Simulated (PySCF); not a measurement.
# Proton affinity (−ΔH): calculation against experiment

Computed at ωB97X-D3(BJ)/def2-TZVP // PBE0-D3(BJ)/def2-SVP with PySCF (density fitting, grid level 2). Zero-point and thermal terms (298.15 K, 1 bar) come from unscaled PBE0-D3(BJ)/def2-SVP harmonic frequencies, with soft modes damped to free rotors in the entropy.

| molecule | computed / kJ/mol | measured / kJ/mol | difference |
| --- | --- | --- | --- |
| 1-methoxypropane, `CCCOC` (C4H10O) | 823 | 815 | 8 |
| ethyl methyl sulfide, `CCSC` (C3H8S) | 857 | 846 | 11 |
| N-methylformamide, `CNC=O` (C2H5NO) | 871 | 851 | 20 |
| `N` (NH3) | 863 | 854 | 10 |
| 3-fluoroaniline, `Nc1cccc(F)c1` (C6H6FN) | 891 | 867 | 23 |
| 2-methoxypropene, `C=C(C)OC` (C4H8O) | 914 | 895 | 19 |
| cyclopropylamine, `NC1CC1` (C3H7N) | 919 | 905 | 14 |
| isopropylamine, `CC(C)N` (C3H9N) | 935 | 924 | 11 |
| 2-methylimidazole, `Cc1ncc[nH]1` (C4H6N2) | 982 | 963 | 18 |

Measured values: NIST Chemistry WebBook, evaluated or the median of agreeing entries. Evaluated proton affinities, basicities and acidities carry uncertainties of about 8 kJ/mol, some more. Mean signed difference 14.8 kJ/mol, mean absolute 14.8 kJ/mol, over these rows.

Question: What do calculation and experiment give for diethylamine, `CCNCC` (C4H11N)?

Answer: Computed 964 kJ/mol, measured 952 kJ/mol.

Differences come from unrounded values, so a last digit can differ from that of the printed terms.

Cost: 10 timed runs behind this (inputs of 4 to 16 atoms) took 6.3 s to 48 min of wall time each (median 8.5 min), on one thread of various AMD EPYC, Arm Neoverse and Intel Xeon processors. The hosts were shared, so the times are rough.
